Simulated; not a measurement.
For Si (I4₁/amd, No. 141, 2 atoms in the cell; start mp-92; high-pressure phase), PBE-D4 (plane waves, PAW) gives:

| Quantity | Result |
|---|---|
| lattice parameter a | 4.762 Å |
| c axis length | 2.611 Å |

Task: What does r²SCAN+rVV10 (PAW) give for the same quantities?

Result: 
- lattice constant a: 4.796 Å (grows by 0.7 %)
- lattice parameter c: 2.640 Å (rises by 1.1 %)

Changes are worked out from the printed values.

Unless a cell is named, each level is at its own relaxed cell (PBE-D4 14.81, r²SCAN+rVV10 15.18 Å³/atom).

Caveats: the relaxation could not lower the start's symmetry, so the cell can be a saddle point above a distorted one (PBE-D4, r²SCAN+rVV10). The program's density-functional and Hartree–Fock values are scalar-relativistic unless marked +SOC, with PAW data made under PBE.

A start named mp-… is a Materials Project structure, which need not be a measured phase.
